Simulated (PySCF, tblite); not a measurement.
# CH₃Cl: deprotonation, NMR shifts

Wanted: deprotonation, NMR shifts for CH₃Cl (`CCl`).

Programs: tblite 0.8.0 and PySCF 2.14.0, with routines of our own; each step states its level. All values are computed. Atoms count from 0.

### 1 The system as given

5 atoms, charge 0, multiplicity 1; geometry from: start built from the parent or by distance geometry.

### 2 Optimising the geometry with GFN2-xTB

What the job is given:

```
{"job": {"kind": "relax", "xc": "GFN2-xTB", "basis": "xTB"}, "charge": 0, "multiplicity": 1}
C     -0.105800    -0.004500    -0.006100
Cl     1.636500     0.084100     0.000200
H     -0.406600    -0.678500    -0.834500
H     -0.531900    -0.405500     0.919500
H     -0.575000     1.010000    -0.113400
```

Started as:

```console
> OMP_NUM_THREADS=1 python redox_run.py task.json out
```

One launch serves the whole session: the jobs run in the order shown.

Output:

```text
step      E/eV     max force
  0    -223.34026    1.629
  1    -223.38619    0.554
  2    -223.39906    0.298
  3    -223.40477    0.246
  4    -223.41279    0.218
  5    -223.41409    0.104
  6    -223.41450    0.063
  7    -223.41476    0.055
  8    -223.41499    0.045
  9    -223.41507    0.020
 10    -223.41508    0.005
```

Along the way:

```
step  energy from step 0 (eV)  largest force (eV/Å)
   0                   0.0000                1.6291
   1                  -0.0459                0.5543
   2                  -0.0588                0.2976
   3                  -0.0645                0.2463
   4                  -0.0725                0.2182
   5                  -0.0738                0.1044
   6                  -0.0742                0.0634
   7                  -0.0745                0.0549
   8                  -0.0747                0.0450
   9                  -0.0748                0.0202
  10                  -0.0748                0.0046
```

Distances of close pairs at the start and the end, largest changes first:

```
  bond  before (Å)  after (Å)  change (Å)
 C0–H4       1.123      1.086      -0.037
C0–Cl1       1.745      1.777      +0.033
 C0–H2       1.110      1.086      -0.024
 C0–H3       1.095      1.086      -0.009
```

The end geometry stands in the next job.

### 3 Infrared spectrum with GFN2-xTB

What the job is given:

```
{"job": {"kind": "ir", "xc": "GFN2-xTB", "basis": "xTB"}, "charge": 0, "multiplicity": 1}
C     -0.147470    -0.007739    -0.010052
Cl     1.626392     0.095884     0.028910
H     -0.432742    -0.650893    -0.836711
H     -0.485216    -0.424669     0.933682
H     -0.543720     0.993122    -0.150198
```

Output:

```text
mode    cm-1     km/mol
  1     713.1     23.30
  2     999.8      2.89
  3    1000.0      2.79
  4    1316.1      5.59
  5    1441.6      7.45
  6    1441.9      7.47
  7    3030.4      0.03
  8    3043.8      0.62
  9    3044.1      0.57
ZPE 95.886  H(298)-E 106.338  G(298)-E 36.484 kJ/mol  S 234.29 J/(mol K)
```

Which atoms move in the most intense modes:

```
cm⁻¹  km/mol                               atoms
 713    23.3                   C0 62 %, Cl1 30 %
1000     2.9           H2 43 %, H4 36 %, C0 13 %
1000     2.8  H3 51 %, H4 20 %, C0 13 %, H2 13 %
1316     5.6  H3 29 %, H4 29 %, H2 29 %, C0 12 %
1442     7.5           H3 53 %, H2 21 %, H4 20 %
1442     7.5                    H4 43 %, H2 41 %
3044     0.6                    H3 56 %, H2 26 %
3044     0.6                    H4 54 %, H2 35 %
```

### 4 Geometry optimisation at PBE0-D3(BJ)/ma-def2-SVP

What the job is given:

```
{"job": {"xc": "PBE0", "basis": "ma-def2-SVP", "d3": "d3bj", "grid": 1, "kind": "geom"}, "charge": 0, "multiplicity": 1}
C     -0.147470    -0.007739    -0.010052
Cl     1.626392     0.095884     0.028910
H     -0.432742    -0.650893    -0.836711
H     -0.485216    -0.424669     0.933682
H     -0.543720     0.993122    -0.150198
```

Output:

```text
step   0  E = -499.73894416  max force = 0.007109
step   1  E = -499.73919803  max force = 0.001142
step   2  E = -499.73920033  max force = 0.000061
optimisation converged
```

Run time: 1.6 s. Hardware: 1 thread of Arm Neoverse V2, shared host.

Step by step:

```
step  energy from step 0 (eV)  largest force component (eV/Å)
   0                   0.0000                          0.3656
   1                  -0.0069                          0.0587
   2                  -0.0070                          0.0031
```

Distances of close pairs at the start and the end, largest changes first:

```
  bond  before (Å)  after (Å)  change (Å)
 C0–H4       1.086      1.096      +0.011
 C0–H2       1.086      1.096      +0.011
 C0–H3       1.086      1.096      +0.011
C0–Cl1       1.777      1.780      +0.003
```

The final coordinates are the input of the step that follows.

```
                         at the end point                  value
  point group (found at 0.08 Å tolerance)                    C3v
rotational constants (GHz, main isotopes)  155.1, 13.318, 13.318
                        dipole moment (D)                   2.09
```

### 5 Harmonic vibrations (CH3Cl): PBE0-D3(BJ)/ma-def2-SVP

What the job is given:

```
{"job": {"xc": "PBE0", "basis": "ma-def2-SVP", "d3": "d3bj", "grid": 2, "kind": "hessian"}, "charge": 0, "multiplicity": 1}
C     -0.139747    -0.007506    -0.010535
Cl     1.636492     0.105155     0.035002
H     -0.430808    -0.657643    -0.843987
H     -0.490660    -0.429423     0.938617
H     -0.553054     0.997929    -0.153104
```

Output:

```text
coarse grid: 4576 points
cycle   1  E = -499.6812215306  dE = -3.983e-02  |g| = 1.472e-01  |ddm| = 1.940e+00
cycle   2  E = -499.6842923993  dE = -3.071e-03  |g| = 1.226e-01  |ddm| = 4.220e-01
cycle   3  E = -499.6883857365  dE = -4.093e-03  |g| = 2.401e-02  |ddm| = 1.822e-01
cycle   4  E = -499.6885110466  dE = -1.253e-04  |g| = 9.376e-03  |ddm| = 2.662e-02
cycle   5  E = -499.6885333609  dE = -2.231e-05  |g| = 1.297e-03  |ddm| = 8.663e-03
cycle   6  E = -499.6885337904  dE = -4.296e-07  |g| = 2.211e-04  |ddm| = 1.832e-03
final grid: 39072 points
cycle   7  E = -499.7391873938  dE = -6.409e-06  |g| = 4.226e-03  |ddm| = 1.168e-02
cycle   8  E = -499.7391861652  dE =  1.229e-06  |g| = 4.779e-03  |ddm| = 7.688e-03
cycle   9  E = -499.7391920421  dE = -5.877e-06  |g| = 4.893e-04  |ddm| = 4.140e-03
cycle  10  E = -499.7391921082  dE = -6.608e-08  |g| = 3.533e-05  |ddm| = 6.670e-04
cycle  11  E = -499.7391921085  dE = -2.791e-10  |g| = 9.498e-06  |ddm| = 4.667e-05
cycle  12  E = -499.7391921085  dE = -2.433e-11  |g| = 5.461e-07  |ddm| = 1.193e-05
converged SCF energy = -499.7391921085

mode    cm-1
  1     753.4
  2    1017.6
  3    1017.7
  4    1364.7
  5    1453.5
  6    1453.6
  7    3089.8
  8    3217.4
  9    3217.4
ZPE 99.201  H(298)-E 109.596  G(298)-E 39.783 kJ/mol  S 234.15 J/(mol K)
```

Wall time 9.4 s (1 thread of Arm Neoverse V2, shared host); peak memory 0.65 GiB.

Zero-point energy 99.20 kJ/mol (xTB gave 95.89).

### 6 Single point (CH₃Cl): wB97X-D3(BJ)/ma-def2-TZVP

Geometry: PBE0-D3(BJ)/ma-def2-SVP.

What the job is given:

```
{"job": {"kind": "sp", "xc": "wB97X", "basis": "ma-def2-TZVP", "d3": "d3bj", "grid": 2}, "charge": 0, "multiplicity": 1}
C     -0.139747    -0.007506    -0.010535
Cl     1.636492     0.105155     0.035002
H     -0.430808    -0.657643    -0.843987
H     -0.490660    -0.429423     0.938617
H     -0.553054     0.997929    -0.153104
```

Output:

```text
coarse grid: 4576 points
cycle   1  E = -500.1543927961  dE = -8.880e-03  |g| = 2.610e-01  |ddm| = 1.336e+00
cycle   2  E = -500.1648097951  dE = -1.042e-02  |g| = 2.244e-01  |ddm| = 3.604e-01
cycle   3  E = -500.1759296643  dE = -1.112e-02  |g| = 1.758e-02  |ddm| = 1.324e-01
cycle   4  E = -500.1760510223  dE = -1.214e-04  |g| = 5.884e-03  |ddm| = 2.238e-02
cycle   5  E = -500.1760670017  dE = -1.598e-05  |g| = 2.104e-03  |ddm| = 9.535e-03
cycle   6  E = -500.1760687695  dE = -1.768e-06  |g| = 4.928e-04  |ddm| = 3.282e-03
final grid: 39072 points
cycle   7  E = -500.1693836034  dE = -1.873e-05  |g| = 4.731e-03  |ddm| = 1.508e-02
cycle   8  E = -500.1693850123  dE = -1.409e-06  |g| = 2.236e-03  |ddm| = 3.495e-03
cycle   9  E = -500.1693855342  dE = -5.219e-07  |g| = 1.547e-04  |ddm| = 1.380e-03
cycle  10  E = -500.1693855409  dE = -6.728e-09  |g| = 6.847e-05  |ddm| = 1.577e-04
converged SCF energy = -500.1693855409
```

Run time: 1.6 s. Hardware: 1 thread of Arm Neoverse V2, shared host.

Orbitals, density, ELF and potential are computed afterwards from the orbital file.

Frontier orbitals at wB97X/ma-def2-TZVP, with the share of their density that lies nearest to each atom:

```
orbital  energy (eV)                              lies on
   HOMO       -11.04                     Cl1 84 %; H4 7 %
   LUMO         1.15  H2, H3, H4 about 29 % each; Cl1 8 %
```

ELF in a plane through or near 2 of the atoms.

Ten even steps from '0' (0.00) to '9' (0.99):
```
0000000000000000000000000000
0000000000000000000000000000
0000000000000000000000000000
0000000000000000000000000000
0000001111000000000000000000
0000124564200024420000000000
0000246777400256631000000000
0000468998732478742000000000
0000478744665457741000000000
0000467245387242531000000000
0000467144287222531000000000
0000478733665578852000000000
0000368998722799986200000000
0000246776401699997300000000
0000124554100489997200000000
0000001111000047741000000000
0000000000000001100000000000
0000000000000000000000000000
0000000000000000000000000000
0000000000000000000000000000
```
The map spans 8.5 Å across and 7.2 Å up, centred on the molecule. Atoms in the plane (x, y in Å): C0 (0.1, 0.0), Cl1 (-1.6, 0.0).

log10 of the density (e/Å³) in the same plane.

Ten even steps from ' ' (-4.0) to '@' (1.7):
```
                                                        
                                                        
              ........                                  
        ....::::::::::......::::::....                  
      ..::::::--------::::::----::::::..                
    ..::----==========----========----::....            
  ..::::--====++++++++======++++++==----::..            
  ..::--==++++********++++********++==--::....          
..::::--++****########****######**++==----::..          
..::::--++**####@@@@########%%##**++==----::..          
..::::--++**####@@@@########@@##**++==----::..          
..::::--++****########****######**++==----::..          
  ..::--==++**********++++****##**++==--::::..          
  ..::::--====++++++++====++++**++++==--::..            
    ..::----================++++++==--::::..            
      ..::::::--------::------------::::..              
        ....::::::::::::::::::::::::....                
              ......      ..........                    
                                                        
                                                        
```
The map spans 8.5 Å across and 7.2 Å up, centred on the molecule. Atoms in the plane (x, y in Å): C0 (0.1, 0.0), Cl1 (-1.6, 0.0).

On the surface of density 0.002 e/bohr³ the electrostatic potential runs from -0.70 V near Cl1 to 1.15 V near H3.

### 7 Geometry optimisation with GFN2-xTB

This step treats CH2Cl−, `[CH2-]Cl`.

What the job is given:

```
{"job": {"kind": "relax", "xc": "GFN2-xTB", "basis": "xTB"}, "charge": -1, "multiplicity": 1}
C     -0.123500    -0.013600    -0.015800
Cl     1.625800     0.113800     0.012000
H     -0.473200    -0.437000     0.941800
H     -0.555500     1.012600    -0.173700
```

Output:

```text
step      E/eV     max force
  0    -212.78424    2.386
  1    -212.88240    1.671
  2    -212.98490    0.446
  3    -212.99081    0.320
  4    -212.99599    0.168
  5    -212.99716    0.111
  6    -212.99756    0.043
  7    -212.99762    0.016
  8    -212.99763    0.007
```

Relaxation path:

```
step  energy from step 0 (eV)  largest force (eV/Å)
   0                   0.0000                2.3859
   1                  -0.0982                1.6713
   2                  -0.2007                0.4460
   3                  -0.2066                0.3197
   4                  -0.2117                0.1675
   5                  -0.2129                0.1113
   6                  -0.2133                0.0432
   7                  -0.2134                0.0155
   8                  -0.2134                0.0066
```

Close pairs (by a distance rule), those that changed most:

```
  bond  before (Å)  after (Å)  change (Å)
C0–Cl1       1.754      1.876      +0.122
 C0–H2       1.104      1.127      +0.023
 C0–H3       1.125      1.127      +0.002
```

The end geometry stands in the next job.

### 8 Vibrational analysis with GFN2-xTB

What the job is given:

```
{"job": {"kind": "ir", "xc": "GFN2-xTB", "basis": "xTB"}, "charge": -1, "multiplicity": 1}
C     -0.202201    -0.073289    -0.099542
Cl     1.657463     0.133284     0.035210
H     -0.452547    -0.389173     0.953074
H     -0.529215     1.004878    -0.124470
```

Output:

```text
mode    cm-1     km/mol
  1     543.3      1.66
  2    1097.2      0.01
  3    1140.1     25.42
  4    1499.8     56.20
  5    2560.9    394.64
  6    2591.8    150.12
ZPE 56.423  H(298)-E 66.983  G(298)-E -5.304 kJ/mol  S 242.45 J/(mol K)
```

Which atoms move in the most intense modes:

```
cm⁻¹  km/mol                      atoms
 543     1.7          C0 68 %, Cl1 28 %
1140    25.4  H2 43 %, H3 43 %, C0 14 %
1500    56.2           H2 46 %, H3 46 %
2561   394.6           H2 48 %, H3 43 %
2592   150.1           H3 51 %, H2 46 %
```

### 9 Relaxing the molecule at PBE0-D3(BJ)/ma-def2-SVP

This step treats CH2Cl−, `[CH2-]Cl`.

What the job is given:

```
{"job": {"xc": "PBE0", "basis": "ma-def2-SVP", "d3": "d3bj", "grid": 1, "kind": "geom"}, "charge": -1, "multiplicity": 1}
C     -0.202201    -0.073289    -0.099542
Cl     1.657463     0.133284     0.035210
H     -0.452547    -0.389173     0.953074
H     -0.529215     1.004878    -0.124470
```

Output:

```text
step   0  E = -499.09059924  max force = 0.013202
step   1  E = -499.09116949  max force = 0.007252
step   2  E = -499.09127239  max force = 0.001508
step   3  E = -499.09127767  max force = 0.000226
optimisation converged
```

Run time: 1.6 s. Hardware: 1 thread of Arm Neoverse V2, shared host.

Relaxation path:

```
step  energy from step 0 (eV)  largest force component (eV/Å)
   0                   0.0000                          0.6789
   1                  -0.0155                          0.3729
   2                  -0.0183                          0.0775
   3                  -0.0185                          0.0116
```

Close pairs (by a distance rule), those that changed most:

```
  bond  before (Å)  after (Å)  change (Å)
C0–Cl1       1.876      1.933      +0.057
 C0–H2       1.127      1.116      -0.012
 C0–H3       1.127      1.116      -0.011
```

The final coordinates are the input of the step that follows.

```
                         at the end point                  value
  point group (found at 0.08 Å tolerance)                     Cs
rotational constants (GHz, main isotopes)  220.5, 12.861, 12.595
```

### 10 Harmonic vibrations (CH2Cl−, [CH2-]Cl, multiplicity 1): PBE0-D3(BJ)/ma-def2-SVP

What the job is given:

```
{"job": {"xc": "PBE0", "basis": "ma-def2-SVP", "d3": "d3bj", "grid": 2, "kind": "hessian"}, "charge": -1, "multiplicity": 1}
C     -0.233326    -0.182276     0.069512
Cl     1.685151    -0.005605     0.222247
H     -0.530799     0.182594     1.080854
H     -0.443250     0.681945    -0.604448
```

Output:

```text
coarse grid: 3952 points
cycle   1  E = -498.9969396035  dE = -1.521e-01  |g| = 3.232e-01  |ddm| = 1.761e+00
cycle   2  E = -498.9801691685  dE =  1.677e-02  |g| = 4.327e-01  |ddm| = 1.673e+00
cycle   3  E = -499.0389731836  dE = -5.880e-02  |g| = 6.286e-02  |ddm| = 9.259e-01
cycle   4  E = -499.0399675364  dE = -9.944e-04  |g| = 1.927e-02  |ddm| = 9.278e-02
cycle   5  E = -499.0400760471  dE = -1.085e-04  |g| = 3.789e-03  |ddm| = 2.932e-02
cycle   6  E = -499.0400803107  dE = -4.264e-06  |g| = 5.815e-04  |ddm| = 6.895e-03
final grid: 33704 points
cycle   7  E = -499.0912627206  dE = -3.044e-06  |g| = 3.042e-03  |ddm| = 8.547e-03
cycle   8  E = -499.0912598584  dE =  2.862e-06  |g| = 4.353e-03  |ddm| = 1.031e-02
cycle   9  E = -499.0912655167  dE = -5.658e-06  |g| = 4.336e-04  |ddm| = 5.860e-03
cycle  10  E = -499.0912655704  dE = -5.371e-08  |g| = 4.177e-05  |ddm| = 5.762e-04
cycle  11  E = -499.0912655711  dE = -6.930e-10  |g| = 1.109e-05  |ddm| = 9.012e-05
cycle  12  E = -499.0912655712  dE = -1.062e-10  |g| = 3.281e-06  |ddm| = 5.666e-05
cycle  13  E = -499.0912655712  dE = -8.185e-12  |g| = 5.776e-07  |ddm| = 1.394e-05
converged SCF energy = -499.0912655712

mode    cm-1
  1     462.7
  2    1010.9
  3    1047.7
  4    1366.6
  5    2910.5
  6    2997.5
ZPE 58.593  H(298)-E 69.369  G(298)-E -3.359 kJ/mol  S 243.93 J/(mol K)
```

Run time: 6.2 s. Hardware: 1 thread of Arm Neoverse V2, shared host; peak memory 0.62 GiB.

Zero-point energy 58.59 kJ/mol (xTB gave 56.42).

### 11 Single point (CH₂Cl−, [CH2-]Cl, multiplicity 1): wB97X-D3(BJ)/ma-def2-TZVP

Geometry: PBE0-D3(BJ)/ma-def2-SVP.

What the job is given:

```
{"job": {"kind": "sp", "xc": "wB97X", "basis": "ma-def2-TZVP", "d3": "d3bj", "grid": 2}, "charge": -1, "multiplicity": 1}
C     -0.233326    -0.182276     0.069512
Cl     1.685151    -0.005605     0.222247
H     -0.530799     0.182594     1.080854
H     -0.443250     0.681945    -0.604448
```

Output:

```text
coarse grid: 3952 points
cycle   1  E = -499.4888262114  dE = -2.157e-01  |g| = 2.924e-01  |ddm| = 1.259e+00
cycle   2  E = -499.5161636982  dE = -2.734e-02  |g| = 2.050e-01  |ddm| = 6.094e-01
cycle   3  E = -499.5248935169  dE = -8.730e-03  |g| = 2.751e-02  |ddm| = 1.733e-01
cycle   4  E = -499.5253230025  dE = -4.295e-04  |g| = 1.443e-02  |ddm| = 6.264e-02
cycle   5  E = -499.5254699022  dE = -1.469e-04  |g| = 7.452e-03  |ddm| = 3.570e-02
cycle   6  E = -499.5255228350  dE = -5.293e-05  |g| = 2.510e-03  |ddm| = 2.715e-02
cycle   7  E = -499.5255371310  dE = -1.430e-05  |g| = 9.866e-04  |ddm| = 1.867e-02
cycle   8  E = -499.5255393957  dE = -2.265e-06  |g| = 3.295e-04  |ddm| = 7.933e-03
final grid: 33704 points
cycle   9  E = -499.5191849504  dE = -1.474e-05  |g| = 4.575e-03  |ddm| = 1.283e-02
cycle  10  E = -499.5191864368  dE = -1.486e-06  |g| = 2.392e-03  |ddm| = 4.152e-03
cycle  11  E = -499.5191871687  dE = -7.319e-07  |g| = 2.510e-04  |ddm| = 1.757e-03
cycle  12  E = -499.5191872361  dE = -6.737e-08  |g| = 1.159e-04  |ddm| = 7.110e-04
cycle  13  E = -499.5191872677  dE = -3.162e-08  |g| = 4.539e-05  |ddm| = 7.018e-04
cycle  14  E = -499.5191872730  dE = -5.290e-09  |g| = 1.865e-05  |ddm| = 3.534e-04
converged SCF energy = -499.5191872730
```

It took 1.5 s on 1 thread of Arm Neoverse V2, shared host.

### 12 Single point (CH₂Cl radical): wB97X-D3(BJ)/ma-def2-TZVP

Geometry: PBE0-D3(BJ)/ma-def2-SVP, that of another charge or spin state.

What the job is given:

```
{"job": {"kind": "sp", "xc": "wB97X", "basis": "ma-def2-TZVP", "d3": "d3bj", "grid": 2}, "charge": 0, "multiplicity": 2}
C     -0.233326    -0.182276     0.069512
Cl     1.685151    -0.005605     0.222247
H     -0.530799     0.182594     1.080854
H     -0.443250     0.681945    -0.604448
```

Output:

```text
final grid: 33704 points
cycle   1  E = -499.4238377760  dE = -2.655e-02  |g| = 2.541e-01  |ddm| = 4.070e-01
cycle   2  E = -499.4304207050  dE = -6.583e-03  |g| = 2.257e-01  |ddm| = 2.825e-01
cycle   3  E = -499.4574805087  dE = -2.706e-02  |g| = 2.059e-02  |ddm| = 1.462e-01
cycle   4  E = -499.4578035983  dE = -3.231e-04  |g| = 7.978e-03  |ddm| = 2.016e-02
cycle   5  E = -499.4579652920  dE = -1.617e-04  |g| = 3.359e-03  |ddm| = 1.678e-02
cycle   6  E = -499.4580116880  dE = -4.640e-05  |g| = 1.527e-03  |ddm| = 9.976e-03
cycle   7  E = -499.4580207678  dE = -9.080e-06  |g| = 5.150e-04  |ddm| = 5.221e-03
cycle   8  E = -499.4580217232  dE = -9.554e-07  |g| = 1.467e-04  |ddm| = 1.853e-03
cycle   9  E = -499.4580217898  dE = -6.660e-08  |g| = 5.416e-05  |ddm| = 4.762e-04
cycle  10  E = -499.4580217984  dE = -8.625e-09  |g| = 2.377e-05  |ddm| = 1.594e-04
converged SCF energy = -499.4580217984
```

It took 1.7 s on 1 thread of Arm Neoverse V2, shared host.

### 13 Single point (CH3Cl): wB97X-D3(BJ)/ma-def2-TZVP in dichloromethane

Geometry: PBE0-D3(BJ)/ma-def2-SVP.

What the job is given:

```
{"job": {"kind": "sp", "xc": "wB97X", "basis": "ma-def2-TZVP", "d3": "d3bj", "grid": 2, "solvent": "dichloromethane"}, "charge": 0, "multiplicity": 1}
C     -0.139747    -0.007506    -0.010535
Cl     1.636492     0.105155     0.035002
H     -0.430808    -0.657643    -0.843987
H     -0.490660    -0.429423     0.938617
H     -0.553054     0.997929    -0.153104
```

Output:

```text
final grid: 39072 points
cycle   1  E = -500.1730041775  dE = -4.316e-04  |g| = 1.077e-02  |ddm| = 5.596e-02
cycle   2  E = -500.1730496694  dE = -4.549e-05  |g| = 6.434e-03  |ddm| = 2.190e-02
cycle   3  E = -500.1730600241  dE = -1.035e-05  |g| = 1.841e-03  |ddm| = 6.331e-03
cycle   4  E = -500.1730622827  dE = -2.259e-06  |g| = 4.706e-04  |ddm| = 5.093e-03
cycle   5  E = -500.1730624012  dE = -1.185e-07  |g| = 1.279e-04  |ddm| = 1.097e-03
cycle   6  E = -500.1730624068  dE = -5.581e-09  |g| = 2.486e-05  |ddm| = 1.552e-04
converged SCF energy = -500.1730624068
```

Run time: 0.92 s. Hardware: 1 thread of Arm Neoverse V2, shared host.

### 14 Single point (CH₂Cl−, [CH2-]Cl, multiplicity 1): wB97X-D3(BJ)/ma-def2-TZVP in dichloromethane

Geometry: PBE0-D3(BJ)/ma-def2-SVP.

What the job is given:

```
{"job": {"kind": "sp", "xc": "wB97X", "basis": "ma-def2-TZVP", "d3": "d3bj", "grid": 2, "solvent": "dichloromethane"}, "charge": -1, "multiplicity": 1}
C     -0.233326    -0.182276     0.069512
Cl     1.685151    -0.005605     0.222247
H     -0.530799     0.182594     1.080854
H     -0.443250     0.681945    -0.604448
```

Output:

```text
final grid: 33704 points
cycle   1  E = -499.6096334625  dE = -1.666e-03  |g| = 2.657e-02  |ddm| = 2.182e-01
cycle   2  E = -499.6098472298  dE = -2.138e-04  |g| = 1.874e-02  |ddm| = 7.500e-02
cycle   3  E = -499.6099520043  dE = -1.048e-04  |g| = 4.057e-03  |ddm| = 1.989e-02
cycle   4  E = -499.6099676799  dE = -1.568e-05  |g| = 1.708e-03  |ddm| = 1.898e-02
cycle   5  E = -499.6099700264  dE = -2.346e-06  |g| = 5.267e-04  |ddm| = 5.579e-03
cycle   6  E = -499.6099706101  dE = -5.837e-07  |g| = 2.071e-04  |ddm| = 2.831e-03
cycle   7  E = -499.6099707046  dE = -9.449e-08  |g| = 4.727e-05  |ddm| = 1.467e-03
cycle   8  E = -499.6099707092  dE = -4.549e-09  |g| = 1.732e-05  |ddm| = 3.009e-04
converged SCF energy = -499.6099707092
```

Wall time 0.88 s (1 thread of Arm Neoverse V2, shared host).

(Continued in part 2 of 2.)
